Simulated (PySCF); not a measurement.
Gas-phase reaction: 2 CH3SiF3 + C4H8 (cis-2-butene) = 2 SiH4 + 6 CHF

Energies from PySCF, thermal terms from the rigid-rotor harmonic-oscillator model, ideal gas at 1 bar. † marks an energy on the PBE0/def2-TZVP geometry and frequencies; other levels use their own. MP2 freezes the core. 6-31G* has spherical d functions here. All species are closed-shell singlets. B3LYP is the form with VWN-RPA correlation. CHF: computed as isolated molecules; such fragments, hydroxides, amides, oligomers or adducts are transient or little studied in the gas. MP2 isn't extrapolated to the basis-set limit.

```tsv
level	ΔH°(298 K), kJ
B3LYP/6-31G*	[?]
B3LYP/def2-TZVP†	3382
MP2/def2-SVP†	[?]
PBE0/def2-QZVP†	3541
PBE0/def2-TZVP	3523
ωB97M-V/def2-TZVP†	3434
ωB97X-V/def2-TZVP†	[?]
```

Question: Some entries are withheld; supply them.

Answer: 
- B3LYP/6-31G*, ΔH°(298 K), kJ: 3371
- MP2/def2-SVP†, ΔH°(298 K), kJ: 3508
- ωB97X-V/def2-TZVP†, ΔH°(298 K), kJ: 3437
